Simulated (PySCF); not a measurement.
# AlNH6: core binding energies at several levels of theory

Aim: compute the core binding energies of AlNH6 (`[NH3+][AlH3-]`) at several levels, and see how far they spread and what each costs.

Programs: PySCF 2.14.0, with density-fitted response routines of our own. Each step states its level of theory. These are calculated values for one molecule in the gas phase, unless marked as measured. Atoms count from 0, in the outputs and in this text.

## 1. Starting geometry

8 atoms, charge 0, multiplicity 1; geometry from: GFN2-xTB. The atoms were then displaced at random by about 0.01 Å, so the start is not that level's minimum.

Bonds of the start (Å): N0–Al1 2.03, N0–H2 1.04, N0–H3 0.99, N0–H4 1.04, Al1–H5 1.58, Al1–H6 1.57, Al1–H7 1.57.

## 2. Relaxing the molecule at PBE0-D3(BJ)/def2-SVP

The job: settings as JSON, then the geometry in Å.

```
{"job": {"xc": "PBE0", "basis": "def2-SVP", "d3": "d3bj", "grid": 1, "shake": 0.01, "kind": "geom"}, "charge": 0, "multiplicity": 1}
N     -0.942280    -0.140990     0.021780
Al     1.068820     0.125340    -0.029160
H     -1.404330     0.525540     0.675400
H     -1.174130    -1.062040     0.288680
H     -1.369400     0.058620    -0.909350
H      1.091620     1.640270    -0.474920
H      1.408870    -0.970080    -1.101140
H      1.375970    -0.195790     1.476260
```

Launch:

```console
OMP_NUM_THREADS=1 python probes_run.py task.json out
```

This one command runs all jobs of the session in turn.

The log of the run:

```text
step   0  E = -300.48939376  max force = 0.048453
step   1  E = -300.49146935  max force = 0.011311
step   2  E = -300.49213758  max force = 0.003973
step   3  E = -300.49245177  max force = 0.004046
step   4  E = -300.49261516  max force = 0.002771
step   5  E = -300.49267258  max force = 0.000549
step   6  E = -300.49267901  max force = 0.000196
optimisation converged
```

Wall time 6.4 s (1 thread of Arm Neoverse V1, shared host); peak memory 0.29 GiB.

Step by step:

| step | energy from step 0 (eV) | largest force component (eV/Å) |
| --- | --- | --- |
| 0 | 0.0000 | 2.4916 |
| 1 | -0.0565 | 0.5816 |
| 2 | -0.0747 | 0.2043 |
| 3 | -0.0832 | 0.2081 |
| 4 | -0.0877 | 0.1425 |
| 5 | -0.0892 | 0.0282 |
| 6 | -0.0894 | 0.0101 |

Close pairs (by a distance rule), those that changed most:

| bond | before (Å) | after (Å) | change (Å) |
| --- | --- | --- | --- |
| N0–Al1 | 2.029 | 2.074 | +0.044 |
| Al1–H7 | 1.570 | 1.607 | +0.038 |
| Al1–H6 | 1.570 | 1.607 | +0.037 |
| N0–H3 | 0.987 | 1.021 | +0.035 |
| Al1–H5 | 1.579 | 1.607 | +0.028 |
| N0–H4 | 1.044 | 1.021 | -0.023 |
| N0–H2 | 1.042 | 1.021 | -0.021 |

The end geometry stands in the next job.

| at the end point | value |
| --- | --- |
| point group (found at 0.08 Å tolerance) | C3v |
| rotational constants (GHz, main isotopes) | 48.883, 8.921, 8.920 |
| dipole moment (D) | 5.75 |

## 3. X-ray photoelectron lines: SCAN, X2C

The job: settings as JSON, then the geometry in Å.

```
{"job": {"kind": "xps"}, "charge": 0, "multiplicity": 1}
N     -0.975350    -0.120711     0.070760
Al     1.077190     0.125695    -0.090540
H     -1.371394     0.490668     0.786269
H     -1.220750    -1.079984     0.320343
H     -1.446900     0.095303    -0.808872
H      1.113748     1.672560    -0.525191
H      1.382419    -0.970834    -1.224773
H      1.496027    -0.232156     1.419294
```

Level: delta-SCF UKS SCAN, pcX-2 on the ionised atom, pcseg-1 elsewhere, spin-free X2C.

The log of the run:

```text
ground state, core basis on atom 0 (N), 93 functions
  cycle   1  E = -301.16083529  |g| = 3.24e-01
  cycle   2  E = -301.16347280  |g| = 3.65e-01
  cycle   3  E = -301.18960966  |g| = 7.54e-02
  cycle   4  E = -301.19102514  |g| = 5.00e-03
  cycle   5  E = -301.19103047  |g| = 1.35e-03
  cycle   6  E = -301.19102978  |g| = 3.15e-04
  E(ground) = -301.22146868 Eh
hole in N 1s of atom 0
  cycle   1  E = -285.52853591  |g| = 1.85e+00
  cycle   2  E = -282.49228512  |g| = 2.55e+00
  cycle   3  E = -286.02901278  |g| = 5.49e-01
  cycle   4  E = -286.19721001  |g| = 1.01e-01
  cycle   5  E = -286.20061059  |g| = 1.99e-02
  cycle   6  E = -286.20095279  |g| = 7.60e-03
  cycle   7  E = -286.20100060  |g| = 2.91e-03
  cycle   8  E = -286.20100656  |g| = 6.94e-04
  cycle   9  E = -286.20100711  |g| = 1.67e-04
  E(ion) = -286.23126931 Eh   <S^2> = 0.7642   hole on atom = 1.000   binding energy = 407.904 eV
ground state, core basis on atom 1 (Al), 104 functions
  cycle   1  E = -301.24773011  |g| = 2.41e-01
  cycle   2  E = -301.24785545  |g| = 3.88e-02
  cycle   3  E = -301.24789628  |g| = 2.29e-02
  cycle   4  E = -301.24793459  |g| = 4.83e-03
  cycle   5  E = -301.24794108  |g| = 3.17e-04
  E(ground) = -301.24383904 Eh
hole in Al 1s of atom 1
  cycle   1  E = -242.71061402  |g| = 3.97e+00
  cycle   2  E = -243.19664315  |g| = 1.84e+00
  cycle   3  E = -243.64859530  |g| = 3.51e-01
  cycle   4  E = -243.69355102  |g| = 1.82e-01
  cycle   5  E = -243.70931966  |g| = 5.79e-02
  cycle   6  E = -243.71083674  |g| = 1.31e-02
  cycle   7  E = -243.71092858  |g| = 1.25e-03
  cycle   8  E = -243.71092941  |g| = 3.96e-04
  E(ion) = -243.71098602 Eh   <S^2> = 0.7521   hole on atom = 1.000   binding energy = 1565.549 eV
hole in Al 2p of atom 1
  cycle   1  E = -298.04806669  |g| = 1.07e+00
  cycle   2  E = -298.14525515  |g| = 7.85e-01
  cycle   3  E = -298.31747229  |g| = 9.69e-02
  cycle   4  E = -298.32014832  |g| = 6.98e-02
  cycle   5  E = -298.32211541  |g| = 2.46e-02
  cycle   6  E = -298.32240783  |g| = 3.95e-03
  cycle   7  E = -298.32241745  |g| = 3.88e-04
  E(ion) = -298.32565764 Eh   <S^2> = 0.7514   hole on atom = 1.003   binding energy = 79.408 eV
  2p3/2 = 79.045 eV   2p1/2 = 79.543 eV
```

Wall time 5.7 s (1 thread of Arm Neoverse V1, shared host); peak memory 0.33 GiB.

The holes in one table. −ε is the ground-state orbital energy:

| hole | stands for | environment | ΔSCF (eV; 2p as the shell's mean) | −ε (eV) | ⟨S²⟩ |
| --- | --- | --- | --- | --- | --- |
| N1s on N0 | N0 | donor nitrogen of a Lewis adduct | 407.90 | 388.1 | 0.764 |
| Al1s on Al1 | Al1 | aluminium bonded to N, 3 H | 1565.55 | 1516.8 | 0.752 |
| Al2p on Al1 | Al1 | aluminium bonded to N, 3 H | 79.21 | 69.3 | 0.751 |

With the spin-orbit splitting: Al1 2p3/2 79.05, 2p1/2 79.54 eV. The table gives each 2p level as the mean over the whole 2p shell (two parts 2p3/2, one part 2p1/2), which differs a little from the single hole in the log.

## 4. Core-electron binding energies: B3LYP, X2C

Settings changed since step 3:

```diff
@@ -1,2 +1,2 @@
-{"job": {"kind": "xps"}, "charge": 0, "multiplicity": 1}
+{"job": {"kind": "xps", "xc": "B3LYP"}, "charge": 0, "multiplicity": 1}
 N     -0.975350    -0.120711     0.070760
```

With the program's defaults for keys left out, this is: delta-SCF UKS B3LYP, pcX-2 on the ionised atom, pcseg-1 elsewhere, spin-free X2C.

The log of the run:

```text
ground state, core basis on atom 0 (N), 93 functions
  cycle   1  E = -301.24077168  |g| = 3.01e-01
  cycle   2  E = -301.24620418  |g| = 3.19e-01
  cycle   3  E = -301.26582021  |g| = 6.03e-02
  cycle   4  E = -301.26669046  |g| = 4.54e-03
  cycle   5  E = -301.26669464  |g| = 9.85e-04
  cycle   6  E = -301.26669545  |g| = 1.17e-04
  E(ground) = -301.26656196 Eh
hole in N 1s of atom 0
  cycle   1  E = -285.61253643  |g| = 1.86e+00
  cycle   2  E = -285.19651742  |g| = 1.92e+00
  cycle   3  E = -286.25175720  |g| = 2.82e-01
  cycle   4  E = -286.27749180  |g| = 3.47e-02
  cycle   5  E = -286.27797060  |g| = 4.96e-03
  cycle   6  E = -286.27798608  |g| = 1.50e-03
  cycle   7  E = -286.27798794  |g| = 4.95e-04
  E(ion) = -286.27784547 Eh   <S^2> = 0.7583   hole on atom = 1.000   binding energy = 407.864 eV
ground state, core basis on atom 1 (Al), 104 functions
  cycle   1  E = -301.29853814  |g| = 1.39e-01
  cycle   2  E = -301.29861633  |g| = 3.52e-02
  cycle   3  E = -301.29865280  |g| = 2.34e-02
  cycle   4  E = -301.29873218  |g| = 6.93e-03
  cycle   5  E = -301.29874196  |g| = 1.53e-04
  E(ground) = -301.29861907 Eh
hole in Al 1s of atom 1
  cycle   1  E = -242.78954219  |g| = 4.02e+00
  cycle   2  E = -243.32894478  |g| = 1.81e+00
  cycle   3  E = -243.76057901  |g| = 3.18e-01
  cycle   4  E = -243.79395320  |g| = 1.45e-01
  cycle   5  E = -243.80354530  |g| = 4.02e-02
  cycle   6  E = -243.80429466  |g| = 2.90e-03
  cycle   7  E = -243.80429956  |g| = 3.74e-04
  E(ion) = -243.80421709 Eh   <S^2> = 0.7518   hole on atom = 1.000   binding energy = 1564.502 eV
hole in Al 2p of atom 1
  cycle   1  E = -298.10668455  |g| = 1.07e+00
  cycle   2  E = -298.23019925  |g| = 7.40e-01
  cycle   3  E = -298.37652627  |g| = 6.18e-02
  cycle   4  E = -298.37748611  |g| = 5.20e-02
  cycle   5  E = -298.37861239  |g| = 1.13e-02
  cycle   6  E = -298.37868115  |g| = 6.04e-04
  cycle   7  E = -298.37868051  |g| = 2.19e-04
  E(ion) = -298.37859733 Eh   <S^2> = 0.7514   hole on atom = 1.003   binding energy = 79.458 eV
  2p3/2 = 79.218 eV   2p1/2 = 79.654 eV
```

Run time: 5.1 s. Hardware: 1 thread of Arm Neoverse V1, shared host; peak memory 0.38 GiB.

The holes in one table. −ε is the ground-state orbital energy:

| hole | stands for | environment | ΔSCF (eV; 2p as the shell's mean) | −ε (eV) | ⟨S²⟩ |
| --- | --- | --- | --- | --- | --- |
| N1s on N0 | N0 | donor nitrogen of a Lewis adduct | 407.86 | 391.8 | 0.758 |
| Al1s on Al1 | Al1 | aluminium bonded to N, 3 H | 1564.50 | 1525.9 | 0.752 |
| Al2p on Al1 | Al1 | aluminium bonded to N, 3 H | 79.36 | 71.5 | 0.751 |

With the spin-orbit splitting: Al1 2p3/2 79.22, 2p1/2 79.65 eV. The table gives each 2p level as the mean over the whole 2p shell (two parts 2p3/2, one part 2p1/2), which differs a little from the single hole in the log.

## 5. Core-electron binding energies: PBE0, X2C

Settings changed since step 4:

```diff
@@ -1,2 +1,2 @@
-{"job": {"kind": "xps", "xc": "B3LYP"}, "charge": 0, "multiplicity": 1}
+{"job": {"kind": "xps", "xc": "PBE0"}, "charge": 0, "multiplicity": 1}
 N     -0.975350    -0.120711     0.070760
```

With the program's defaults for keys left out, this is: delta-SCF UKS PBE0, pcX-2 on the ionised atom, pcseg-1 elsewhere, spin-free X2C.

The log of the run:

```text
ground state, core basis on atom 0 (N), 93 functions
  cycle   1  E = -301.02454075  |g| = 2.58e-01
  cycle   2  E = -301.03515059  |g| = 2.22e-01
  cycle   3  E = -301.04440680  |g| = 5.65e-02
  cycle   4  E = -301.04510888  |g| = 5.12e-03
  cycle   5  E = -301.04511537  |g| = 8.52e-04
  cycle   6  E = -301.04511470  |g| = 1.06e-04
  E(ground) = -301.04496585 Eh
hole in N 1s of atom 0
  cycle   1  E = -285.40820523  |g| = 1.85e+00
  cycle   2  E = -285.17447777  |g| = 1.77e+00
  cycle   3  E = -286.05516193  |g| = 2.51e-01
  cycle   4  E = -286.07514163  |g| = 2.64e-02
  cycle   5  E = -286.07542109  |g| = 4.25e-03
  cycle   6  E = -286.07543445  |g| = 1.45e-03
  cycle   7  E = -286.07543728  |g| = 4.65e-04
  E(ion) = -286.07529777 Eh   <S^2> = 0.7601   hole on atom = 1.000   binding energy = 407.345 eV
ground state, core basis on atom 1 (Al), 104 functions
  cycle   1  E = -301.07641891  |g| = 1.78e-01
  cycle   2  E = -301.07645152  |g| = 3.02e-02
  cycle   3  E = -301.07642641  |g| = 2.92e-02
  cycle   4  E = -301.07658682  |g| = 4.24e-03
  cycle   5  E = -301.07658870  |g| = 9.42e-05
  E(ground) = -301.07650852 Eh
hole in Al 1s of atom 1
  cycle   1  E = -242.59902419  |g| = 4.01e+00
  cycle   2  E = -243.21597456  |g| = 1.69e+00
  cycle   3  E = -243.58521220  |g| = 2.69e-01
  cycle   4  E = -243.60880623  |g| = 1.15e-01
  cycle   5  E = -243.61480544  |g| = 3.06e-02
  cycle   6  E = -243.61523161  |g| = 2.30e-03
  cycle   7  E = -243.61523515  |g| = 3.43e-04
  E(ion) = -243.61518304 Eh   <S^2> = 0.7519   hole on atom = 1.000   binding energy = 1563.602 eV
hole in Al 2p of atom 1
  cycle   1  E = -297.89781743  |g| = 1.07e+00
  cycle   2  E = -298.04824834  |g| = 6.81e-01
  cycle   3  E = -298.16834658  |g| = 5.23e-02
  cycle   4  E = -298.16902592  |g| = 4.27e-02
  cycle   5  E = -298.16978939  |g| = 9.28e-03
  cycle   6  E = -298.16983258  |g| = 6.74e-04
  cycle   7  E = -298.16983305  |g| = 2.38e-04
  E(ion) = -298.16977730 Eh   <S^2> = 0.7518   hole on atom = 1.003   binding energy = 79.096 eV
  2p3/2 = 78.858 eV   2p1/2 = 79.291 eV
```

Run time: 4.9 s. Hardware: 1 thread of Arm Neoverse V1, shared host; peak memory 0.38 GiB.

Binding energies by hole, beside the orbital energy of the ground state; the difference holds orbital relaxation and, for a density functional, its self-interaction error:

| hole | stands for | environment | ΔSCF (eV; 2p as the shell's mean) | −ε (eV) | ⟨S²⟩ |
| --- | --- | --- | --- | --- | --- |
| N1s on N0 | N0 | donor nitrogen of a Lewis adduct | 407.35 | 393.6 | 0.760 |
| Al1s on Al1 | Al1 | aluminium bonded to N, 3 H | 1563.60 | 1529.3 | 0.752 |
| Al2p on Al1 | Al1 | aluminium bonded to N, 3 H | 79.00 | 72.1 | 0.752 |

With the spin-orbit splitting: Al1 2p3/2 78.86, 2p1/2 79.29 eV. The table gives each 2p level as the mean over the whole 2p shell (two parts 2p3/2, one part 2p1/2), which differs a little from the single hole in the log.

## 6. Core-electron binding energies: PBE, X2C

Settings changed since step 5:

```diff
@@ -1,2 +1,2 @@
-{"job": {"kind": "xps", "xc": "PBE0"}, "charge": 0, "multiplicity": 1}
+{"job": {"kind": "xps", "xc": "PBE"}, "charge": 0, "multiplicity": 1}
 N     -0.975350    -0.120711     0.070760
```

With the program's defaults for keys left out, this is: delta-SCF UKS PBE, pcX-2 on the ionised atom, pcseg-1 elsewhere, spin-free X2C.

The log of the run:

```text
ground state, core basis on atom 0 (N), 93 functions
  cycle   1  E = -300.97567974  |g| = 3.59e-01
  cycle   2  E = -300.95701530  |g| = 5.10e-01
  cycle   3  E = -301.01053815  |g| = 8.12e-02
  cycle   4  E = -301.01248799  |g| = 4.54e-03
  cycle   5  E = -301.01249752  |g| = 1.09e-03
  cycle   6  E = -301.01249899  |g| = 1.95e-04
  E(ground) = -301.01229243 Eh
hole in N 1s of atom 0
  cycle   1  E = -285.38821328  |g| = 1.87e+00
  cycle   2  E = -280.93165894  |g| = 2.83e+00
  cycle   3  E = -285.80321498  |g| = 6.43e-01
  cycle   4  E = -286.05081845  |g| = 1.18e-01
  cycle   5  E = -286.05556560  |g| = 3.43e-02
  cycle   6  E = -286.05642969  |g| = 9.64e-03
  cycle   7  E = -286.05650254  |g| = 2.72e-03
  cycle   8  E = -286.05650526  |g| = 4.47e-04
  E(ion) = -286.05631426 Eh   <S^2> = 0.7583   hole on atom = 1.000   binding energy = 406.973 eV
ground state, core basis on atom 1 (Al), 104 functions
  cycle   1  E = -301.04406928  |g| = 2.27e-01
  cycle   2  E = -301.04403899  |g| = 4.30e-02
  cycle   3  E = -301.04387254  |g| = 4.65e-02
  cycle   4  E = -301.04423878  |g| = 1.19e-02
  cycle   5  E = -301.04426677  |g| = 4.61e-04
  cycle   6  E = -301.04426653  |g| = 7.07e-05
  E(ground) = -301.04415272 Eh
hole in Al 1s of atom 1
  cycle   1  E = -242.59186601  |g| = 4.04e+00
  cycle   2  E = -242.88566352  |g| = 2.08e+00
  cycle   3  E = -243.48648945  |g| = 4.97e-01
  cycle   4  E = -243.57456920  |g| = 2.91e-01
  cycle   5  E = -243.61289593  |g| = 9.12e-02
  cycle   6  E = -243.61704573  |g| = 8.16e-03
  cycle   7  E = -243.61708400  |g| = 1.03e-03
  cycle   8  E = -243.61708468  |g| = 3.04e-04
  E(ion) = -243.61701421 Eh   <S^2> = 0.7515   hole on atom = 1.000   binding energy = 1562.672 eV
hole in Al 2p of atom 1
  cycle   1  E = -297.86897000  |g| = 1.08e+00
  cycle   2  E = -297.88804187  |g| = 9.02e-01
  cycle   3  E = -298.13394026  |g| = 1.28e-01
  cycle   4  E = -298.13947169  |g| = 1.00e-01
  cycle   5  E = -298.14351696  |g| = 2.48e-02
  cycle   6  E = -298.14388282  |g| = 1.16e-03
  cycle   7  E = -298.14388327  |g| = 4.41e-04
  E(ion) = -298.14380656 Eh   <S^2> = 0.7513   hole on atom = 1.003   binding energy = 78.922 eV
  2p3/2 = 78.663 eV   2p1/2 = 79.109 eV
```

Run time: 3.7 s. Hardware: 1 thread of Arm Neoverse V1, shared host; peak memory 0.38 GiB.

Binding energies by hole, beside the orbital energy of the ground state; the difference holds orbital relaxation and, for a density functional, its self-interaction error:

| hole | stands for | environment | ΔSCF (eV; 2p as the shell's mean) | −ε (eV) | ⟨S²⟩ |
| --- | --- | --- | --- | --- | --- |
| N1s on N0 | N0 | donor nitrogen of a Lewis adduct | 406.97 | 382.7 | 0.758 |
| Al1s on Al1 | Al1 | aluminium bonded to N, 3 H | 1562.67 | 1508.1 | 0.751 |
| Al2p on Al1 | Al1 | aluminium bonded to N, 3 H | 78.81 | 67.4 | 0.751 |

With the spin-orbit splitting: Al1 2p3/2 78.66, 2p1/2 79.11 eV. The table gives each 2p level as the mean over the whole 2p shell (two parts 2p3/2, one part 2p1/2), which differs a little from the single hole in the log.

## 7. Core-electron binding energies: HF, X2C

Settings changed since step 6:

```diff
@@ -1,2 +1,2 @@
-{"job": {"kind": "xps", "xc": "PBE"}, "charge": 0, "multiplicity": 1}
+{"job": {"kind": "xps", "xc": "HF"}, "charge": 0, "multiplicity": 1}
 N     -0.975350    -0.120711     0.070760
```

Method: delta-SCF UKS HF, pcX-2 on the ionised atom, pcseg-1 elsewhere, spin-free X2C.

The log of the run:

```text
ground state, core basis on atom 0 (N), 93 functions
  cycle   1  E = -300.26456555  |g| = 2.75e-01
  cycle   2  E = -300.29357571  |g| = 8.24e-02
  cycle   3  E = -300.29551071  |g| = 3.36e-02
  cycle   4  E = -300.29580013  |g| = 5.91e-03
  cycle   5  E = -300.29581407  |g| = 1.43e-03
  cycle   6  E = -300.29581514  |g| = 2.78e-04
  E(ground) = -300.29581514 Eh
hole in N 1s of atom 0
  cycle   1  E = -284.64742692  |g| = 1.83e+00
  cycle   2  E = -285.08156399  |g| = 9.42e-01
  cycle   3  E = -285.30865152  |g| = 1.00e-01
  cycle   4  E = -285.31199065  |g| = 2.03e-02
  cycle   5  E = -285.31250649  |g| = 1.05e-02
  cycle   6  E = -285.31270968  |g| = 2.75e-03
  cycle   7  E = -285.31272328  |g| = 6.06e-04
  cycle   8  E = -285.31272375  |g| = 1.54e-04
  E(ion) = -285.31272375 Eh   <S^2> = 0.7755   hole on atom = 1.000   binding energy = 407.711 eV
ground state, core basis on atom 1 (Al), 104 functions
  cycle   1  E = -300.32970789  |g| = 6.50e-02
  cycle   2  E = -300.32994188  |g| = 9.70e-03
  cycle   3  E = -300.32995899  |g| = 4.52e-03
  cycle   4  E = -300.32996354  |g| = 5.56e-04
  cycle   5  E = -300.32996371  |g| = 9.00e-05
  E(ground) = -300.32996371 Eh
hole in Al 1s of atom 1
  cycle   1  E = -241.78910061  |g| = 3.96e+00
  cycle   2  E = -242.70507086  |g| = 9.49e-01
  cycle   3  E = -242.77688901  |g| = 5.43e-02
  cycle   4  E = -242.77733464  |g| = 8.55e-03
  cycle   5  E = -242.77737329  |g| = 4.08e-03
  cycle   6  E = -242.77738710  |g| = 1.86e-03
  cycle   7  E = -242.77739511  |g| = 1.04e-03
  cycle   8  E = -242.77739918  |g| = 1.68e-04
  E(ion) = -242.77739918 Eh   <S^2> = 0.7544   hole on atom = 1.000   binding energy = 1566.085 eV
hole in Al 2p of atom 1
  cycle   1  E = -297.18044356  |g| = 1.06e+00
  cycle   2  E = -297.43294693  |g| = 3.15e-01
  cycle   3  E = -297.44446054  |g| = 2.22e-02
  cycle   4  E = -297.44469321  |g| = 5.82e-03
  cycle   5  E = -297.44473522  |g| = 2.96e-03
  cycle   6  E = -297.44475219  |g| = 1.72e-03
  cycle   7  E = -297.44475987  |g| = 6.57e-04
  cycle   8  E = -297.44476075  |g| = 1.95e-04
  E(ion) = -297.44476075 Eh   <S^2> = 0.7552   hole on atom = 1.003   binding energy = 78.510 eV
  2p3/2 = 78.343 eV   2p1/2 = 78.744 eV
```

Wall time 2.4 s (1 thread of Arm Neoverse V1, shared host); peak memory 0.38 GiB.

Binding energies by hole, beside the orbital energy of the ground state; the difference holds orbital relaxation and, for a density functional, its self-interaction error:

| hole | stands for | environment | ΔSCF (eV; 2p as the shell's mean) | −ε (eV) | ⟨S²⟩ |
| --- | --- | --- | --- | --- | --- |
| N1s on N0 | N0 | donor nitrogen of a Lewis adduct | 407.71 | 425.8 | 0.776 |
| Al1s on Al1 | Al1 | aluminium bonded to N, 3 H | 1566.09 | 1593.0 | 0.754 |
| Al2p on Al1 | Al1 | aluminium bonded to N, 3 H | 78.48 | 85.7 | 0.755 |

With the spin-orbit splitting: Al1 2p3/2 78.34, 2p1/2 78.74 eV. The table gives each 2p level as the mean over the whole 2p shell (two parts 2p3/2, one part 2p1/2), which differs a little from the single hole in the log.

(Continued in part 2 of 2.)
